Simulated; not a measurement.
**Relative energies of C3H4O2 isomers**

2 of its isomers, all singlets with charge 0: A = methylglyoxal `CC(=O)C=O`; B = malondialdehyde `O=CCC=O`.

Shapes, held fixed at every level: PBE0-D4/def2-TZVP. Flexible molecules stand in one conformer, not always the lowest. Programs: an electronic-structure code.

A:

```xyz
9

C    -0.0168   -0.9749   -0.6503
C     0.4785   -0.0436    0.4041
O     1.4162   -0.2504    1.1315
C    -0.2666    1.2816    0.5724
O    -1.2084    1.5959   -0.0969
H    -1.0640   -1.2244   -0.4601
H     0.5930   -1.8754   -0.6704
H     0.0031   -0.4758   -1.6226
H     0.1536    1.9208    1.3749
```

B:

```xyz
9

O     0.6824   -0.4451    1.8567
C     1.0302   -0.1276    0.7535
C     0.1625   -0.3249   -0.4640
C    -1.1295    0.4528   -0.3241
O    -1.5839    1.1417   -1.1901
H     2.0115    0.3589    0.5804
H    -0.1153   -1.3857   -0.4936
H     0.6623   -0.0500   -1.3923
H    -1.6316    0.3338    0.6564
```

Electronic energies in kJ/mol, without zero-point or thermal terms.

```csv
level,kind,B − A
HF/def2-TZVPP,Hartree–Fock,+17.7
PBE-D4/def2-TZVPP,GGA,+15.3
PBE0-D4/def2-TZVPP,global hybrid,+17.2
MP2/def2-SVP,perturbation theory,+22.3
CCSD/def2-SVP,coupled cluster or CI,+21.1
CCSD(T)/def2-TZVPP,coupled cluster or CI,+19.6
CCSD/def2-TZVPP,coupled cluster or CI,+18.8
CCSD(T)/CBS estimate,coupled cluster or CI,+19.3
```

The highest level, CCSD(T)/CBS estimate, puts A lowest of these. All levels agree on that. The B − A difference spans +15.3 to +22.3 kJ/mol over the levels. The CBS estimate extrapolates MP2 from def2-TZVPP and def2-QZVPP and adds CCSD(T) − MP2 in the triple-zeta set, cores frozen.

Timing: 12 timed runs behind this (inputs of 9 atoms) took 2.2 s to 5.7 min of wall time each (median 14 s), on 2 threads of Arm Neoverse V2 (where recorded). Of these: PBE-D4/def2-TZVPP single point (2 runs), 2.2 to 3.9 s each; CCSD(T)/def2-SVP single point (2 runs), 4 to 8.5 s each; MP2/def2-QZVPP single point (2 runs), 20 to 42 s each; PBE0-D4/def2-TZVP vibrational analysis (2 runs), 1.8 to 5.7 min each. This isn't a like-for-like benchmark. Some hosts were shared, and the program was a development build.
